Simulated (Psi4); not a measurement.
# C4H8Cl2 (1,2-dichlorobutane): wB97X/6-31G(d) (spherical functions)

Aim: the energy change on altering one bond length of C4H8Cl2 (1,2-dichlorobutane) at wB97X/6-31G* (spherical functions), from 2 runs. 

Program for the calculation: Psi4 1.11.

1 further run of the same task is left out (it didn't finish).

**1. The structure to begin with**

C4H8Cl2 has 14 atoms, charge 0, and is taken as a singlet. SMILES: `CCC(Cl)CCl`. Geometry: relaxed at PBE0-D4/def2-TZVP. This is one conformer, not always the lowest.

Bond lengths: C1–C2 1.517 Å, C2–C3 1.513 Å, C3–Cl4 1.800 Å, C3–C5 1.514 Å, C5–Cl6 1.784 Å, C1–H7 1.091 Å, C1–H8 1.093 Å, C1–H9 1.091 Å, C2–H10 1.095 Å, C2–H11 1.095 Å, C3–H12 1.092 Å, C5–H13 1.088 Å, C5–H14 1.090 Å. Some angles: C1–C2–C3 113.9°, C2–C3–Cl4 110.5°, C2–C3–C5 114.2°, Cl4–C3–C5 105.9°, C3–C5–Cl6 110.8°, C1–C2–H10 110.6°, C1–C2–H11 109.9°, C3–C2–H10 108.5°, C3–C2–H11 106.8°, C2–C1–H7 110.7°.

**2. Energy and forces at wB97X/6-31G(d) (spherical functions)**

c4h8cl2.xyz

```xyz
14
C4H8Cl2
C     -1.929300     0.107450     0.342320
C     -0.522780     0.571810     0.016290
C      0.485400    -0.551970    -0.082940
Cl     0.100560    -1.621490    -1.478900
C      1.911460    -0.090770    -0.295280
Cl     2.519050     0.775150     1.141160
H     -2.605720     0.959520     0.429820
H     -1.953380    -0.434840     1.291410
H     -2.318500    -0.554400    -0.433290
H     -0.510490     1.133660    -0.923430
H     -0.163860     1.250510     0.796450
H      0.435480    -1.196100     0.797050
H      2.572600    -0.938890    -0.457600
H      1.979500     0.590360    -1.143080
```

run.py

```python
import psi4

psi4.set_memory(2200000000)
psi4.set_num_threads(1)
psi4.core.set_output_file('c4h8cl2.out', False)

with open('c4h8cl2.xyz') as f:
    atoms = ''.join(f.readlines()[2:])
m = psi4.geometry('0 1\n' + atoms + 'symmetry c1\nno_reorient\nno_com')

psi4.set_options({
    'basis': '6-31G*',
    'puream': True,
    'e_convergence': 1e-09,
    'd_convergence': 1e-08,
    'scf_type': 'pk',
    'dft_radial_points': 99,
    'dft_spherical_points': 590,
})

e_tot, wfn = psi4.gradient("wb97x", return_wfn=True)
print('gradient / Eh bohr^-1')
print(e_tot.np.round(6))
print(f'energy = {wfn.energy():.10f} Eh')
```

On the command line:

```
$ python run.py
```

c4h8cl2.out:

```text
[...]
  Running in c1 symmetry.
[...]
  Nuclear repulsion =  361.142680908790794
[...]
  Multiplicity = 1
[...]
  Nalpha       = 33
  Nbeta        = 33
[...]
    Number of basis functions: 108
[...]
   @RKS iter   1: -1077.45529369149313   -4.01603e-01   4.12075e-03 DIIS/ADIIS
[...]
   @RKS iter  12: -1077.56997841298789   -2.27374e-13   3.60139e-09 DIIS
[...]
    Orbital Energies [Eh]
    ---------------------
    Doubly Occupied:
       1A   -101.494203     2A   -101.491293     3A    -10.344471
       4A    -10.337265     5A    -10.277678     6A    -10.258420
       7A     -9.546061     8A     -9.542806     9A     -7.308533
      10A     -7.305063    11A     -7.298046    12A     -7.297789
      13A     -7.294895    14A     -7.294754    15A     -1.032396
      16A     -0.980462    17A     -0.909875    18A     -0.845967
      19A     -0.773611    20A     -0.715345    21A     -0.609786
      22A     -0.588170    23A     -0.579266    24A     -0.549886
      25A     -0.523547    26A     -0.495260    27A     -0.475752
      28A     -0.467914    29A     -0.452235    30A     -0.421917
      31A     -0.408115    32A     -0.406117    33A     -0.401385
[...]
  @RKS Final Energy: -1077.56997841298789
   => Energetics <=
    Nuclear Repulsion Energy =            361.1426809087907941
    One-Electron Energy =               -2199.4604496786596428
    Two-Electron Energy =                 820.7644581609176839
    DFT Exchange-Correlation Energy =     -60.0166678040365724
    Empirical Dispersion Energy =           0.0000000000000000
    VV10 Nonlocal Energy =                  0.0000000000000000
    Total Energy =                      -1077.5699784129878935
[...]
 Multipole Moments:
 ------------------------------------------------------------------------------------
     Multipole            Electronic (a.u.)      Nuclear  (a.u.)        Total (a.u.)
 ------------------------------------------------------------------------------------
 L = 1.  Multiply by 2.5417464519 to convert [e a0] to [Debye]
 Dipole X            :        -78.9120444           78.6838117           -0.2282327
 Dipole Y            :         25.4124116          -25.2445490            0.1678627
 Dipole Z            :         10.4187680          -10.3971031            0.0216649
 Magnitude           :                                                    0.2841433
[...]
  -Total Gradient:
     Atom            X                  Y                   Z
    ------   -----------------  -----------------  -----------------
       1        0.002479542188     0.000833742240    -0.000691787770
       2       -0.000745417938    -0.004064289584    -0.000096535970
       3        0.001664690583     0.005383466776     0.001039202950
       4        0.000887143977     0.001628026171     0.002077419724
       5       -0.004115436121    -0.002048295942    -0.001066444742
       6       -0.001354567943    -0.001333610884    -0.002094003466
       7        0.001184650540    -0.001604493077    -0.000104722115
       8        0.000049657330     0.001042405617    -0.001808129775
       9        0.000950002065     0.001226788719     0.001544094661
      10        0.000126083886    -0.001065097456     0.001607529934
      11        0.000045823738    -0.001239253715    -0.001293078901
      12       -0.000076554312     0.000436614875    -0.001878009243
[...]
```

On the terminal:

```text
gradient / Eh bohr^-1
[[ 2.480e-03  8.340e-04 -6.920e-04]
 [-7.450e-04 -4.064e-03 -9.700e-05]
 [ 1.665e-03  5.383e-03  1.039e-03]
 [ 8.870e-04  1.628e-03  2.077e-03]
 [-4.115e-03 -2.048e-03 -1.066e-03]
 [-1.355e-03 -1.334e-03 -2.094e-03]
 [ 1.185e-03 -1.604e-03 -1.050e-04]
 [ 5.000e-05  1.042e-03 -1.808e-03]
 [ 9.500e-04  1.227e-03  1.544e-03]
 [ 1.260e-04 -1.065e-03  1.608e-03]
 [ 4.600e-05 -1.239e-03 -1.293e-03]
 [-7.700e-05  4.370e-04 -1.878e-03]
 [-1.142e-03  1.508e-03  8.400e-04]
 [ 3.000e-05 -7.090e-04  1.934e-03]]
energy = -1077.5699784130 Eh
```


**3. The distorted shape at the same level**

c4h8cl2.in

```
memory 2200 mb

molecule molecule1 {
  0 1
  C
  C 1 R2
  C 2 R3 1 A3
  Cl 3 R4 2 A4 1 D4
  C 3 R5 2 A5 1 D5
  Cl 5 R6 3 A6 2 D6
  H 1 R7 2 A7 3 D7
  H 1 R8 7 A8 2 D8
  H 1 R9 7 A9 8 D9
  H 2 R10 3 A10 5 D10
  H 2 R11 10 A11 3 D11
  H 3 R12 2 A12 11 D12
  H 5 R13 3 A13 12 D13
  H 5 R14 13 A14 3 D14

  R2 = 1.516649
  R3 = 1.512995
  A3 = 113.86907
  R4 = 1.800189
  A4 = 110.46826
  D4 = 65.52366
  R5 = 1.513751
  A5 = 114.24561
  D5 = -175.23909
  R6 = 1.783912
  A6 = 110.84264
  D6 = 67.03291
  R7 = 1.091432
  A7 = 110.66837
  D7 = 178.35757
  R8 = 1.093357
  A8 = 107.69623
  D8 = 121.53297
  R9 = 1.6371
  A9 = 108.02313
  D9 = 116.36476
  R10 = 1.094943
  A10 = 108.5035
  D10 = 61.11884
  R11 = 1.094581
  A11 = 106.84933
  D11 = 114.80628
  R12 = 1.091686
  A12 = 110.78794
  D12 = 70.67619
  R13 = 1.087548
  A13 = 110.85716
  D13 = 60.63386
  R14 = 1.089648
  A14 = 109.47462
  D14 = -122.78948
  symmetry c1
}

set {
  basis 6-31G*
  puream true
  e_convergence 1e-09
  d_convergence 1e-08
  scf_type pk
  dft_radial_points 99
  dft_spherical_points 590
}

result, w = gradient('wb97x', return_wfn=True)
oeprop(w, 'WIBERG_LOWDIN_INDICES', 'QUADRUPOLE', 'MULLIKEN_CHARGES', title='WB97X')
print_variables()
```

On the command line:

```
$ psi4 c4h8cl2.in c4h8cl2.out -n 1
```

c4h8cl2.out (excerpt; [...] marks lines left out):

```text
[...]
  Running in c1 symmetry.
[...]
  Nuclear repulsion =  359.520294810099472
[...]
  Multiplicity = 1
[...]
  Nalpha       = 33
  Nbeta        = 33
[...]
    Number of basis functions: 108
[...]
   @RKS iter   1: -1077.36391992329459   -5.40987e-01   4.17301e-03 DIIS/ADIIS
[...]
   @RKS iter  12: -1077.49161114362755   -1.36424e-12   4.34095e-09 DIIS
[...]
  @RKS Final Energy: -1077.49161114362755
   => Energetics <=
    Nuclear Repulsion Energy =            359.5202948100994718
    One-Electron Energy =               -2196.1342267491290841
    Two-Electron Energy =                 819.0357970193285837
    DFT Exchange-Correlation Energy =     -59.9134762239266649
    Empirical Dispersion Energy =           0.0000000000000000
    VV10 Nonlocal Energy =                  0.0000000000000000
    Total Energy =                      -1077.4916111436275514
[...]
  -Total Gradient:
     Atom            X                  Y                   Z
    ------   -----------------  -----------------  -----------------
       1       -0.058550992007     0.030485760172     0.025782525241
       2       -0.009625808859     0.001551382733     0.003890940763
       3       -0.003238523916     0.006373598535     0.003265832404
       4       -0.001686178118     0.001881746161    -0.001787994784
       5        0.001846303234    -0.000661439948    -0.004080221448
       6        0.002644283366    -0.001063138328    -0.001137783450
       7       -0.007662275757     0.001390267514     0.003644411265
       8       -0.005271444965     0.005658920403     0.003822626642
       9        0.080152697244    -0.043863586795    -0.034324663786
      10       -0.000946615788    -0.001308327378    -0.000474252197
      11        0.003059883734    -0.001793639021     0.002109128017
      12        0.001843383675     0.000386515998     0.000504025897
[...]
```


**4. Outcome**

At wB97X/6-31G* (spherical functions):

| quantity | value |
| --- | --- |
| first shape: total energy | -1077.56998 Eh |
| first shape: dipole moment | 0.72 D |
| first shape: HOMO energy | -10.92 eV |
| first shape: LUMO energy | 2.76 eV |
| first shape: HOMO–LUMO gap | 13.69 eV |
| first shape: largest force on an atom | 0.295 eV/Å |
| distorted shape: total energy | -1077.49161 Eh |
| distorted shape: dipole moment | 0.84 D |
| distorted shape: HOMO energy | -10.57 eV |
| distorted shape: LUMO energy | 2.63 eV |
| distorted shape: HOMO–LUMO gap | 13.20 eV |
| distorted shape: largest force on an atom | 5.019 eV/Å |
| energy change with the C1–H9 bond stretched from 1.091 to 1.637 Å | 2.132 eV |

**Reading.** With the C1–H9 bond stretched from 1.091 to 1.637 Å the energy rises by 2.13 eV (49 kcal/mol). The first shape isn't relaxed at this level, so the change isn't measured from a minimum. The largest force (first shape) is 0.29 eV/Å: the shape isn't a stationary point for this species at this level. Mulliken charges (distorted shape) run from -0.39 on C5 to +0.23 on H13.

Of two timed runs behind this (inputs of 14 atoms), the shorter took 1.9 min of wall time and the longer 2.3 min, on one thread of Intel Xeon Platinum 8259CL (Skylake/Cascade Lake). The hosts were shared with other jobs, which can slow a run.
